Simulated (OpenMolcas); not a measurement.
# CH3OSi (SMILES O=C[SiH2]): levels of theory compared

Wanted: a comparison of 6 runs (UHF/STO-3G, UHF/3-21G, UBP86/6-31G, UPBE0/def2-SVP, ROMP2/pcseg-1, ROMP2/Sadlej_pVTZ) of CH3OSi. 

The calculation is run with OpenMolcas 26.06.

11 further runs of the same task are left out: 3 that didn't finish, 8 set aside as unsound or not needed.

### 1 The structure to begin with

CH3OSi: 6 atoms, total charge 0, spin state doublet. As SMILES, `O=C[SiH2]`. Geometry: relaxed at GFN2-xTB.

Bond lengths: O1–C2 1.230 Å, C2–Si3 1.846 Å, C2–H4 1.110 Å, Si3–H5 1.452 Å, Si3–H6 1.448 Å. Angles: O1–C2–Si3 124.1°, O1–C2–H4 119.3°, Si3–C2–H4 116.7°, C2–Si3–H5 118.9°, C2–Si3–H6 122.6°, H5–Si3–H6 118.6°.

### 2 Energy and forces at UHF/STO-3G (run 1)

test.inp reads:

```
* CH3OSi Hartree-Fock

&gateway
 baslib = $CurrDir
 coord
 6
 bohr
 O     -0.76628394    -3.16306138     1.73036552
 C     -0.45857984    -1.77522762    -0.10831910
 Si     0.41481378     1.59504223     0.11189068
 H     -0.71337161    -2.55685614    -2.03740822
 H      0.72246119     3.03707334    -2.20230572
 H      0.80096042     2.86304846     2.50575794
 basis = STO-3G
 group = NoSym

&seward

&scf
 uhf
 spin = 2
 thresholds = 1e-10 1e-07 1e-07 1e-05
 prorbitals = 0

&alaska
```

The basis set STO-3G is read from a file made from the Basis Set Exchange's data (not shown).

Command:

```sh
$ export MOLCAS_MEM=1860
$ pymolcas test.inp > test.log
```

Output:

```text
--- Start Module: gateway ---
[...]
--- Stop Module: gateway /rc=_RC_ALL_IS_WELL_ ---
[...]
      Basis functions           22
[...]
--- Start Module: scf ---
[...]
       Convergence after  31 Iterations
[...]
::    Total SCF energy                               -398.5043269158
[...]
      Total spin, S                                     0.6537549262
[...]
      Total electronic charge=   31.000000
      Total            charge=   -0.000000
[...]
      Dipole Moment (debye):
      Origin of the operator (angstrom)=   -0.0479   -0.2144    0.2490
                   X=  3.2062E-01               Y=  1.3465E+00               Z= -9.6339E-01           Total=  1.6864E+00
      Quadrupole Moment (debye*angstrom):
[...]
--- Stop Module: scf /rc=_RC_ALL_IS_WELL_ ---
--- Start Module: alaska ---
[...]
 *              Molecular gradients               *
 **************************************************
  Irreducible representation: a
 ------------------------------------------------------------------------------------------
                              X                       Y                       Z
 ------------------------------------------------------------------------------------------
  O1                1.39338600278180E-02    6.21814905229652E-02   -7.57781310142569E-02
  C2               -1.71349645970704E-02   -7.51570187537647E-02    7.60664924341521E-02
  SI3              -8.78293524980922E-04   -3.57381947655178E-03    6.77200828030644E-03
  H4               -8.10209343301060E-04   -2.36548527864899E-03   -5.23940251275334E-03
  H5                2.16901689547810E-03    9.93287016589628E-03   -1.63851904392143E-02
  H6                2.72059054204732E-03    8.98196282006491E-03    1.45642232517713E-02
 ------------------------------------------------------------------------------------------
--- Stop Module: alaska /rc=_RC_ALL_IS_WELL_ ---
[...]
```

Wall time 2.2 s (1 thread of Arm Neoverse V2, shared host); peak memory 0.37 GiB.

### 3 Energy and forces at UHF/3-21G (run 2)

test.input reads:

```
* CH3OSi Hartree-Fock

&GATEWAY
 BasLib=$CurrDir
 Coord
 6
 angstrom
 O       -0.405500      -1.673820       0.915670
 C       -0.242670      -0.939410      -0.057320
 Si       0.219510       0.844060       0.059210
 H       -0.377500      -1.353030      -1.078150
 H        0.382310       1.607150      -1.165410
 H        0.423850       1.515060       1.325990
 Basis=3-21G
 Group=NoSym

&SEWARD

&SCF
 UHF
 Spin=2
 Thresholds=1e-10 1e-07 1e-07 1e-05
 PrOrbitals=1 2

&ALASKA
```

The basis set 3-21G is read from a file made from the Basis Set Exchange's data (not shown).

Command:

```sh
$ export MOLCAS_MEM=1860
$ pymolcas test.input > test.log
```

Output:

```text
--- Start Module: gateway ---
[...]
--- Stop Module: gateway /rc=_RC_ALL_IS_WELL_ ---
[...]
      Basis functions           37
[...]
--- Start Module: scf ---
[...]
       Convergence after  23 Iterations
[...]
::    Total SCF energy                               -401.1615102617
[...]
      Total spin, S                                     0.6044135461
[...]
      Total electronic charge=   31.000000
      Total            charge=   -0.000000
[...]
      Dipole Moment (debye):
      Origin of the operator (angstrom)=   -0.0479   -0.2144    0.2490
                   X=  3.8943E-01               Y=  1.6934E+00               Z= -1.6712E+00           Total=  2.4109E+00
      Quadrupole Moment (debye*angstrom):
[...]
--- Stop Module: scf /rc=_RC_ALL_IS_WELL_ ---
--- Start Module: alaska ---
[...]
 *              Molecular gradients               *
 **************************************************
  Irreducible representation: a
 ------------------------------------------------------------------------------------------
                              X                       Y                       Z
 ------------------------------------------------------------------------------------------
  O1                4.83585759840821E-03    2.23355840680419E-02   -3.28329854619600E-02
  C2               -3.07020283432935E-04   -6.46795326398875E-03    4.57136271984968E-02
  SI3              -7.90199835065675E-04   -2.72690819710242E-03   -1.54393112855367E-04
  H4               -1.94563307420187E-03   -6.08441817267580E-03   -1.18170090402914E-02
  H5               -7.19620227843720E-04   -3.77512230685983E-03    8.43098835941225E-03
  H6               -1.07338417786729E-03   -3.28118212743922E-03   -9.34022794281564E-03
 ------------------------------------------------------------------------------------------
--- Stop Module: alaska /rc=_RC_ALL_IS_WELL_ ---
[...]
```

It took 2.2 s on 1 thread of Arm Neoverse V2, shared host; peak memory 0.37 GiB.

Runs 3 to 5 aren't shown in full; the table further down has their settings and results.

### 4 The energy at ROMP2/Sadlej_pVTZ (run 6)

calc.input reads:

```
>>> EXPORT MOLCAS_PRINT=2
&GATEWAY
XBAS
O.Sadlej_pVTZ
C.Sadlej_pVTZ
Si.Sadlej_pVTZ
H.Sadlej_pVTZ
End of Basis
ZMAT
O1
C2 1 1.22987
Si3 2 1.846065 1 124.06302
H4 2 1.109664 1 119.28339 3 -179.94936
H5 3 1.452069 2 118.85101 4 -0.02165
H6 3 1.448008 5 118.5852 2 -179.86538
End of ZMAT
&SEWARD
&SCF
UHF
Spin
2
PrOrbitals
0
&RASSCF
FileOrb
$Project.UnaOrb
Spin
2
Nactel
1 0 0
Inactive
15
Ras2
1
OutOrbitals
Canonical
OrbListing
Nothing
&CASPT2
IPEA
0.0
Frozen
7
```

Command:

```sh
$ export MOLCAS_MEM=1860
$ pymolcas calc.input > calc.log
```

Output:

```text
--- Start Module: gateway ---
[...]
--- Stop Module: gateway /rc=_RC_ALL_IS_WELL_ ---
[...]
      Basis functions          107
[...]
       Convergence after  18 Iterations
[...]
::    Total SCF energy                               -403.3686171544
[...]
      Total spin, S                                     0.5713219311
[...]
--- Start Module: rasscf ---
[...]
      Number of active orbitals                  1
[...]
      Spin quantum number                      0.5
[...]
      Active orbitals                            1
[...]
      Number of CSFs                             1
[...]
      Number of root(s) required                 1
[...]
      Convergence after 15 iterations
[...]
      printout of CI-coefficients larger than  0.05 for root  1
      energy=    -403.359830
      conf/sym  1     Coeff  Weight
             1  u   1.00000 1.00000
      Natural orbitals and occupation numbers for root  1
      sym 1:   1.000000
      ************************************************************************************************************************
      *                                                    Final results                                                     *
[...]
::    RASSCF root number  1 Total energy:   -403.35983033
[...]
      Total electronic charge=   31.000000
      Total            charge=   -0.000000
[...]
      Dipole Moment (debye):
      Origin of the operator (angstrom)=    0.7814   -0.0001    1.4463
                   X=  7.3536E-01               Y= -3.0951E-03               Z=  3.1124E+00           Total=  3.1980E+00
      Quadrupole Moment (debye*angstrom):
[...]
--- Stop Module: rasscf /rc=_RC_ALL_IS_WELL_ ---
[...]
--- Start Module: caspt2 ---
[...]
 ###    WARNING: User changed nr of frozen orbitals.                         ###
 ###############################################################################
[...]
      E2 (Variational):          -0.4245912847
      Total energy:            -403.7844216108
[...]
      Reference weight:           0.85857
[...]
::    CASPT2 Root  1     Total energy:   -403.78442161
[...]
--- Stop Module: caspt2 /rc=_RC_ALL_IS_WELL_ ---
[...]
```

Wall time 27 s (1 thread of Arm Neoverse V2, shared host); peak memory 0.62 GiB.

### 5 The series

```
run              level  integration grid      task  energy (Eh)  dipole moment (D)  HOMO energy (eV)  LUMO energy (eV)  wall time
  1         UHF/STO-3G                 –  gradient  -398.504327               1.69             -5.69              7.28      2.2 s
  2          UHF/3-21G                 –  gradient  -401.161510               2.41             -8.51              1.26      2.2 s
  3        UBP86/6-31G         UltraFine  gradient  -404.493997               2.68             -5.34             -4.12       15 s
  4     UPBE0/def2-SVP         UltraFine  gradient  -404.110513               2.68             -6.22             -2.97       23 s
  5      ROMP2/pcseg-1                 –    energy  -403.672711                  –                 –                 –      5.1 s
  6  ROMP2/Sadlej_pVTZ                 –    energy  -403.784422                  –                 –                 –       27 s
```

### 6 Results

| quantity | value |
| --- | --- |
| run 6: total energy | -403.78442 Eh |

What this shows: Over runs 1, 2, 3, 4 the dipole moment (its size) runs from 1.69 D (UHF/STO-3G) to 2.68 D (UPBE0/def2-SVP). The two ends differ in method and basis. Totals of different functionals can't be ranked against each other. In run 1 the basis is minimal, so the values are rough. Spin contamination of the reference: run 1 ⟨S²⟩ = 1.08, run 2 ⟨S²⟩ = 0.97. All runs together took 74 s, the longest 27 s.
